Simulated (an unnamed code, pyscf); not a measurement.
H₂S (SMILES S) + HC≡CH (SMILES C#C) → H₂C=CH–SH (SMILES C=CS), an addition across a multiple bond or ene-type step on the singlet surface: H–S broken, C–S, C–H formed. Optimised with ωB97X-D3(BJ)/def2-SVP in PySCF. Wave-function energies: unnamed code, frozen core, RHF or UHF references. In kcal/mol, from the separated reactants.

```csv
level,barrier,reaction energy
B3LYP-D3(BJ)/def2-TZVP,49.79,-38.36
ωB97X-D3(BJ)/def2-TZVP,56.21,-40.61
CCSD(T)/cc-pV(D+d)Z,56.65,-35.84
CCSDT(Q)/cc-pV(D+d)Z,___,___
CCSD(T)/cc-pV(T+d)Z,55.64,-34.75
CCSD(T)/cc-pV(Q+d)Z,___,-34.99
```

### Question
Fill in the missing entries.

### Answer

- CCSDT(Q)/cc-pV(D+d)Z, barrier: 56.03
- CCSDT(Q)/cc-pV(D+d)Z, reaction energy: -35.79
- CCSD(T)/cc-pV(Q+d)Z, barrier: 55.08

In cc-pV(D+d)Z, going from CCSD(T) to CCSDT(Q) shifts the barrier by -0.62 and the reaction energy by +0.05 kcal/mol. With HF in the quadruple-zeta basis and the correlation energy extrapolated as X⁻³ from X = 3, 4, CCSD(T) gives 54.58 and -35.29; adding the double-zeta shift gives ΔE‡ = 53.96 and ΔE = -35.24 kcal/mol, without core correlation, relativity or geometry relaxation at these levels. This is the saddle that the search found; another between the same sides may lie lower.
